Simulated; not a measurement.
System: C$_{4}$H$_{12}$BClN$_{2}$ (charge 0, singlet). 
Geometry from a B3LYP-D3(BJ)/def2-TZVP optimisation:
```xyz
20

C      1.5048    -1.3543    -1.1900
N      1.2736    -0.2504    -0.2754
C      2.5059     0.3978     0.1351
B     -0.0212     0.2120     0.0594
Cl    -0.1950     1.9546     0.5481
N     -1.1903    -0.5850     0.0411
C     -2.5399    -0.0567    -0.0395
C     -1.1678    -2.0228     0.2430
H      1.9668    -2.2164    -0.6936
H      2.1824    -1.0349    -1.9894
H      0.5752    -1.6756    -1.6512
H      2.3026     1.1916     0.8469
H      3.1787    -0.3276     0.6060
H      3.0312     0.8299    -0.7247
H     -3.0906    -0.2342     0.8917
H     -3.0917    -0.5448    -0.8506
H     -2.5224     1.0118    -0.2291
H     -0.1726    -2.3590     0.5199
H     -1.4888    -2.5736    -0.6494
H     -1.8505    -2.2914     1.0567
```
Charge 0, spin multiplicity 1.


Quantity: enthalpy of formation at 298 K (from the atomisation energy, B3LYP-D3(BJ)/def2-TZVP harmonic zero-point and thermal terms from the program, and the atoms' enthalpies of formation in the G2/97 table, which holds older values for B and Si; no spin-orbit terms, and no core term in the frozen-core levels), in kcal/mol. Cores are frozen in the correlated levels unless marked. Open shells are spin-unrestricted. No spin-orbit coupling. No relativistic terms. The coupled-cluster limit lacks core correlation, which all-electron functionals hold. Basis-set limits of correlation are two-point, X^-3; Hartree-Fock from the larger set. The bracket is a focal-point correction in the basis named.

```csv
level,program,enthalpy of formation at 298 K (kcal/mol)
BLYP/def2-TZVPD,unnamed code,-52.0
PBE0/def2-SVP,unnamed code,-103.3
LC-wPBE-D3(BJ)/def2-TZVPD,unnamed code + dftd3,-86.0
LC-wPBE/def2-TZVPD,unnamed code,-74.7
SCS-MP2/6-31G,unnamed code,193.8
SCS-MP2/6-31G*,unnamed code,79.6
```

What does RI-MP2/CBS(cc-pV(T+d)Z,cc-pV(Q+d)Z)+[CCSD(T)-MP2]/cc-pV(T+d)Z give?

-75.3 kcal/mol
